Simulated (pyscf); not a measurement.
# Four-centre exchange: `[F][GeH]` [singlet] + `[OH2]` -> `[OH][GeH]` [singlet] + `[FH]`

Gas phase, singlet surface, charge 0. Bonds broken: Ge1–F2, O4–H5. Bonds formed: Ge1–O4, F2–H5. PySCF, gas phase, ωB97X-D3(BJ)/def2-SVP geometries. Correlated levels are frozen-core, on RHF or UHF. ΔMP2 is the change of the MP2 total energy from the triple- to the quadruple-zeta basis.

Transition state (Å):

```xyz
6

Ge     0.1057    -0.4927     0.1691
F     -1.4982     0.2502     1.3609
H     -0.5887    -1.9161     0.2050
O     -1.3320     0.2405    -0.9099
H     -1.7766     0.4057     0.3455
H     -1.0880     1.0840    -1.3128
```

One imaginary mode, 351i cm⁻¹; descent along it reached the two sides named, in the forms told below.

```csv
bond,change,reactant side (Å),saddle,product side
Ge1–F2,breaks,1.805,2.132,2.384
O4–H5,breaks,0.976,1.342,1.641
Ge1–O4,forms,2.237,1.941,1.864
F2–H5,forms,2.057,1.064,0.966
```

Electronic energies relative to the separated reactants (kJ/mol):

```
level                             barrier  reaction energy  reverse barrier
--------------------------------  -------  ---------------  ---------------
ωB97X-D3(BJ)/def2-TZVP               -9.3            +21.5            -30.9
PBE/def2-TZVP                       -21.4            +21.2            -42.6
r²SCAN/def2-TZVP                    -22.3            +20.9            -43.2
B3LYP-D3(BJ)/def2-TZVP               -7.8            +23.0            -30.8
PBE0-D3(BJ)/def2-TZVP               -16.8            +19.6            -36.4
M06-2X/def2-TZVP                    -12.1            +21.5            -33.6
ωB97M-D3(BJ)/def2-TZVP               -6.7            +23.1            -29.8
HF/def2-TZVP                         47.4            +29.3             18.1
MP2/def2-QZVPP                       -9.2            +14.7            -23.9
CCSD/def2-TZVPP                       3.8            +18.0            -14.1
CCSD(T)/def2-TZVPP                   -5.0            +15.9            -20.9
CCSD(T)/def2-TZVPP + ΔMP2(QZVPP)     -1.8            +17.6            -19.4
```

With CCSD(T)/def2-TZVPP + ΔMP2(QZVPP) energies and thermal terms (ideal gas, 1 atm, RRHO with modes under 100 cm⁻¹ raised to 100, one conformer, R ln 2 for rigid chiral ones), in kJ/mol:

```tsv
T (K)	ΔH‡	ΔG‡	ΔH	ΔG
298	-3.2	42.0	+17.0	+20.6
600	-4.2	88.5	+18.5	+23.7
900	-2.3	134.5	+20.3	+25.9
1200	0.6	179.7	+21.9	+27.5
```

On the reactant side the descent ends in an adduct with a Ge–O contact, 68.5 kJ/mol under the separated species and 59.1 kJ/mol under the saddle at ωB97X-D3(BJ)/def2-TZVP. On the product side the descent ends in a bound adduct, 37.6 kJ/mol under the separated species and 6.7 kJ/mol under the saddle at ωB97X-D3(BJ)/def2-TZVP. At ωB97X-D3(BJ), PBE, r²SCAN, B3LYP-D3(BJ), PBE0-D3(BJ), M06-2X, ωB97M-D3(BJ), MP2, CCSD(T), CCSD(T) the saddle lies under the separated reactants, which points to a path from their complex (located at ωB97X-D3(BJ) alone). At every level but HF the saddle lies under the separated products, which points to a path from their complex (located at ωB97X-D3(BJ) alone), and parting the products costs more than the saddle. What is counted as formed (Ge–O) is already present as a longer contact in the reactant adduct; forming that adduct is a step of its own. One saddle was located; it need not be the lowest between these sides. The CCSD(T) − MP2 part came from the unnamed code, without density fitting, on the same reference. The frozen core leaves the outer d or s,p core shells of the metals and heavy elements correlated in the MP2 and CC values, and def2-TZVPP describes them poorly, which can shift differences by a few kcal/mol. Elements up to Kr have no core potential and no relativistic terms here.
